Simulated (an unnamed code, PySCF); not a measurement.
Gas-phase reaction (SMILES): C#CO -> [C]#C + [OH] (HO); the C-O bond at the site shown breaks (other sites are not compared here).

Each molecule is optimised on its own at B3LYP-D3(BJ)/def2-TZVP (unnamed code). Valence correlation only, unless marked. Open shells are spin-unrestricted. No spin-orbit coupling. Non-relativistic. Basis-set limits of correlation are two-point, X^-3; Hartree-Fock from the larger set. Markedly spin-contaminated UHF reference, which strains HF, MP2 and, less, CCSD(T): [C]#C. High T1 diagnostic, so coupled cluster is less sure: [C]#C. Thermal terms are rigid-rotor harmonic-oscillator values from B3LYP-D3(BJ) frequencies (PySCF) at 298.15 K and 1 atm. 1 Eh = 627.5095 kcal/mol.

```
species    E, CCSD(T)/CBS(cc-pVTZ,cc-pVQZ) (unnamed code) (Eh)  E, wB97X-V/def2-TZVPD (unnamed code) (Eh)  H - E (Eh)
---------  ---------------------------------------------  -----------------------------------  ----------
C#CO                                          -152.37524                           -152.55314     0.03632
[C]#C                                          -76.49825                            -76.60606     0.01819
[OH] (HO)                                      -75.67420                            -75.73938     0.01169
```

**Question.** Work out ΔE and ΔH at 298.15 K at the first level, then ΔH at the second.

**Answer.** 
1. ΔE = [(-76.49825) + (-75.67420)] - [(-152.37524)] = 0.20279 Eh = 127.3 kcal/mol at CCSD(T)/CBS(cc-pVTZ,cc-pVQZ).
2. The terms H - E add up to -0.00644 Eh, so ΔH = (0.20279 + (-0.00644))×627.5095 = 123.2 kcal/mol.
3. At wB97X-V/def2-TZVPD the same steps give ΔE = 130.3 and ΔH = 126.3 kcal/mol, a shift of +3.1 from the first level.
4. Tabulated enthalpies of formation (C#CO 22.2 kcal/mol, ATcT 1.112; [C]#C 135.1 kcal/mol, G2/97 table; [OH] (HO) 9.4 kcal/mol, G2/97 table) give ΔH = 122.3, so the errors are +0.9 and +4.0 kcal/mol; the tables hold anharmonic motion, scalar relativity, spin-orbit effects, which both levels lack, and core correlation, which the frozen-core level lacks. G2/97 and CRC values are older and not checked against later work.
